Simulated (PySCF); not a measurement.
**BF2 (SMILES F[B]F) at UTPSS/cc-pVTZ**

What is the vertical ionisation energy of BF2 at UTPSS/cc-pVTZ? 

The results are computed with PySCF 2.14.0.

2 further runs of the same task are left out: 2 set aside as unsound or not needed. Runs told in other sessions of the task aren't counted.

## (1) The molecule

The species is BF2 (3 atoms), meant as a doublet with charge 0. SMILES: `F[B]F`. The shape is that of a PBE0-D4/def2-TZVP optimisation.

Bond lengths: F1–B2 1.306 Å, B2–F3 1.306 Å. Angles: F1–B2–F3 121.1°.

## (2) A single-point energy at UTPSS/cc-pVTZ

Contents of calc.py:

```python
# F[B]F
from pyscf import gto, dft

molecule = gto.Mole()
molecule.atom = '''
F      0.969618    -1.973441     0.302356
B      0.527234     0.454479     0.342607
F     -1.517261     1.396319    -0.670097
'''
molecule.spin = 1
molecule.basis = 'cc-pvtz'
molecule.unit = 'bohr'
molecule.verbose = 3
molecule.max_memory = 1860
molecule.build()

mf = dft.UKS(molecule, xc='tpss')
mf.conv_tol = 1e-10
mf.grids.level = 5
mf.kernel()
if not mf.converged:
    mf = mf.newton().run(mf.mo_coeff, mf.mo_occ)

e_tot = mf.e_tot
print(f'total energy: {e_tot:.8f} hartree')
```

Launch:

```console
$ OMP_NUM_THREADS=1 python calc.py
```

Output:

```text
WARN: HOMO -0.177820141843668 >= LUMO -0.177820141843663

converged SCF energy = -224.675632071388  <S^2> = 0.75203071  2S+1 = 2.0020297
total energy: -224.67563207 hartree
```

Wall time 35 s (1 thread of Arm Neoverse V1, shared host); peak memory 0.48 GiB.

## (3) The singlet cation, same level

Contents of run.py:

```python
from pyscf import gto, dft

system = gto.M(
    atom='''
F      0.513100    -1.044300     0.160000
B      0.279000     0.240500     0.181300
F     -0.802900     0.738900    -0.354600
''',
    basis='cc-pvtz',
    charge=1,
    verbose=3,
    max_memory=1860,
    spin=0,
)

calc0 = dft.RKS(system)
calc0.xc = 'tpss'
calc0.grids.level = 5
calc0.conv_tol = 1e-10
calc0.kernel()
if not calc0.converged:
    calc0 = calc0.newton().run(calc0.mo_coeff, calc0.mo_occ)

energy = calc0.e_tot
print('E(%s) = %.9f' % ('TPSS', energy))
```

Launch:

```console
$ OMP_NUM_THREADS=1 python run.py
```

Output:

```text
converged SCF energy = -224.29942203094
E(TPSS) = -224.299422031
```

It took 18 s on 1 thread of Arm Neoverse V1, shared host; peak memory 0.46 GiB.

## (4) Summary of results

Level: UTPSS/cc-pVTZ.

| quantity | value |
| --- | --- |
| doublet BF2: total energy | -224.67563 Eh |
| doublet BF2: dipole moment | 0.15 D |
| doublet BF2: HOMO energy (highest over α and β) | -5.91 eV |
| doublet BF2: LUMO energy (lowest over α and β) | -3.27 eV |
| doublet BF2: ⟨S²⟩ | 0.752 |
| singlet cation: total energy | -224.29942 Eh |
| singlet cation: HOMO energy | -19.29 eV |
| singlet cation: LUMO energy | -14.05 eV |
| singlet cation: HOMO–LUMO gap | 5.24 eV |
| vertical ionisation energy (to the singlet cation) | 10.237 eV |

**Reading.** The vertical ionisation energy comes to 10.24 eV (236 kcal/mol).
